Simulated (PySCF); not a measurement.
H₃Si (SMILES [SiH3-]), charge -1, singlet, at the geometry of the source list (in this run its highest filled SCF level lies above zero, so its values depend strongly on the basis, on diffuse functions most of all). Base run: TPSS/STO-3G in PySCF.

PySCF was given this input:
```python
from pyscf import gto, scf, dft

mol = gto.M(
    atom='''
Si    0.21403400    0.21403400    0.21403400
H    -0.64210100   -0.64210100    1.07016900
H    -0.64210100    1.07016900   -0.64210100
H     1.07016900   -0.64210100   -0.64210100
''',
    basis='sto-3g',
    charge=-1,
    verbose=4,
)

mf = dft.RKS(mol)
mf.xc = 'tpss'
mf.kernel()
```

The base run was repeated with changes; each row names its change, and settings that it needs were set with it.

| change | E (Eh) | HOMO (eV) | HOMO-LUMO gap (eV) |
|---|---|---|---|
| base | -287.69605 | 9.54 | 7.49 |
| functional = b97-1 | -287.64573 | 8.70 | 9.19 |
| functional = blyp; dispersion = d3zero | -287.62636 | 9.90 | 6.82 |
| functional = pw91,pw91 | -287.62781 | 9.76 | 6.85 |
| functional = m062x | -287.67690 | 7.20 | 11.86 |
| functional = r2scan | -287.64289 | 9.55 | 7.58 |
| functional = m06 | -287.62424 | 8.41 | 9.55 |
| functional = blyp; dispersion = d3bj | -287.62884 | 9.90 | 6.82 |
| functional = lc_wpbe | -287.56539 | 5.51 | 15.33 |
| functional = o3lyp | -287.68322 | 9.13 | 8.20 |
| functional = pbe0; dispersion = d3bjm | -287.54826 | 8.47 | 9.65 |
| functional = wb97x | -287.66355 | 5.92 | 14.68 |
| functional = bp86 | -287.68669 | 9.71 | 6.86 |

Total energies compare only within one method and basis.
